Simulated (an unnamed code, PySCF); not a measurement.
Species: trimethylborane, C$_{3}$H$_{9}$B, charge 0, multiplicity 1. 
Structure (B3LYP-D3(BJ)/def2-TZVP (unnamed code) minimum search):
```
B
C 1 1.5705
H 2 1.0916 1 115.16
H 2 1.0940 3 109.14 1 -127.60
H 2 1.0995 3 107.12 4 -113.31
C 1 1.5709 2 120.17 3 -166.49
H 6 1.0914 1 115.21 2 -6.80
H 6 1.0948 7 108.88 1 126.15
H 6 1.0985 7 107.53 8 113.17
C 1 1.5713 2 119.75 3 13.03
H 10 1.0913 1 115.30 2 170.96
H 10 1.0951 11 108.77 1 125.95
H 10 1.0982 11 107.67 12 113.12
```

PBE beside other levels, property by property. Valence correlation only, unless marked. Open shells are spin-unrestricted. No spin-orbit coupling. Non-relativistic. CBS(X,Y): correlation extrapolated as X^-3; Hartree-Fock from the larger set. [CCSD(T)-MP2]/basis is that difference in the basis named. Rows marked 298 K are enthalpies with B3LYP-D3(BJ) harmonic zero-point and thermal terms. Enthalpies of formation rest on the atoms' values in the G2/97 table (older ones for B and Si), with no core term in the frozen-core levels. Frequencies are from the unnamed code or PySCF. The coupled-cluster column (unnamed code) is a level with limits of its own: (a) RI-MP2/CBS(aug-cc-pVTZ,aug-cc-pVQZ)+[CCSD(T)-MP2]/aug-cc-pVTZ; (b) RI-MP2/CBS(cc-pVTZ,cc-pVQZ)+[CCSD(T)-MP2]/cc-pVTZ.

```tsv
property	PBE0/def2-TZVPD (unnamed code)	wB97M-V/def2-TZVPD (unnamed code)	B2PLYP-D3(BJ)/def2-TZVPD (unnamed code + dftd3)	coupled cluster	measured
B-C bond dissociation enthalpy, 298 K, to C[B]C + [CH3] (CH3) (kcal/mol)	99.2	105.1	100.7	103.4 (a)	-
C-H bond dissociation enthalpy, 298 K, to [CH2]B(C)C + H atom (kcal/mol)	92.4	95.5	93.7	96.5 (b)	-
enthalpy of formation at 298 K by atomisation (kcal/mol)	-28.6	-28.6	-16.3	-23.6 (a)	-29.7
```

Measured values: CRC Handbook, as tabulated in the package chemicals; they hold spin-orbit effects, and any other conformers, which all levels lack, and core correlation, which the frozen-core levels lack. This is an older compilation, not checked against later work.

### Question
What does PBE/def2-TZVPD (unnamed code) give for each property, and on which side of the measured value, or else of coupled cluster, does it fall?

### Answer

- B-C bond dissociation enthalpy, 298 K, to C[B]C + [CH3] (CH3): PBE lies 4.0 kcal/mol below coupled cluster; PBE gives 99.4 kcal/mol.
- C-H bond dissociation enthalpy, 298 K, to [CH2]B(C)C + H atom: PBE lies 3.7 kcal/mol below coupled cluster; PBE gives 92.8 kcal/mol.
- enthalpy of formation at 298 K by atomisation: PBE lies 7.2 kcal/mol below the measured value; PBE gives -36.9 kcal/mol.
